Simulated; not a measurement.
This script drives the program, Python API.

`torsion_c3h6o.py`:
```python
"""Rigid torsion scan of C3H6O(-)."""

import dft
from ase import Atoms

BASIS = "cc-pVDZ"
FUNCTIONAL = "cam_b3lyp"
CHARGE = -1
FMAX = 0.02

atoms = Atoms(["C", "C", "C", "O", "H", "H", "H", "H", "H", "H"], positions=[
    (-1.1649, -0.1003, -0.2124),
    (0.1692, 0.4704, 0.2573),
    (1.2472, -0.608, 0.293),
    (1.5686, -1.0187, -1.0021),
    (-1.4864, -0.9271, 0.4565),
    (-1.9379, 0.6965, -0.19),
    (-1.0801, -0.4811, -1.2524),
    (0.483, 1.297, -0.4167),
    (0.0413, 0.8835, 1.2808),
    (2.1601, -0.2122, 0.7858),
])

# start the scan from a relaxed geometry
first = dft.Crystal.molecule_from_ase(atoms).calculation()
first = first.basis(gaussian=BASIS)
first = first.functional(FUNCTIONAL)
first = first.charge(CHARGE).spin("collinear", total=1)
first = first.relax(force_tolerance=FMAX, max_steps=80)
atoms.positions = first.run(threads=1).report["positions_ang"]

start = atoms.get_dihedral(0, 1, 2, 3)
energies = {}
for turn in range(0, 360, 40):
    turned = atoms.copy()
    turned.set_dihedral(0, 1, 2, 3, start + turn, indices=[2, 3, 9])
    model = dft.Crystal.molecule_from_ase(turned).calculation()
    model = model.basis(gaussian=BASIS).functional(FUNCTIONAL)
    model = model.charge(CHARGE).spin("collinear", total=1)
    energies[round((start + turn) % 360)] = model.run(threads=1).report["free_energy_ev"]
floor = min(energies.values())
print("dihedral C0-C1-C2-O3 (deg)   E - E(min) (kJ/mol)")
for angle, e in sorted(energies.items()):
    print(f"{angle:8d} {96.485332 * (e - floor):14.3f}  " + "#" * int(30 * (e - floor) / max(max(energies.values()) - floor, 1e-9)))
```

It is started by `python torsion_c3h6o.py`. Estimate its wall time and peak memory on 1 thread of Arm Neoverse V2, with other jobs on the host.

It took about 82 s, with a peak of 0.31 GiB, for 10 runs of the engine.

```console
$ python torsion_c3h6o.py
dihedral C0-C1-C2-O3 (deg)   E - E(min) (kJ/mol)
      13         15.137  ###################
      53          0.000
      93         13.915  ##################
     133         21.230  ###########################
     173         13.500  #################
     213         19.982  #########################
     253         23.072  ##############################
     293         14.175  ##################
     333         21.091  ###########################
```

Notes:
- The scan is rigid and the energies are electronic, in a modest basis. With rigid groups the curve can differ much from the relaxed path, the start wasn't checked as a minimum of this torsion, and equivalent turns needn't return to the same energy.
- The run takes the species as open-shell (spin multiplicity 2), which needn't be its ground state.
- For an odd-electron ion, approximate functionals spread the charge over both fragments and lower the stretched end too much.
- Anions want diffuse functions, which this basis lacks.
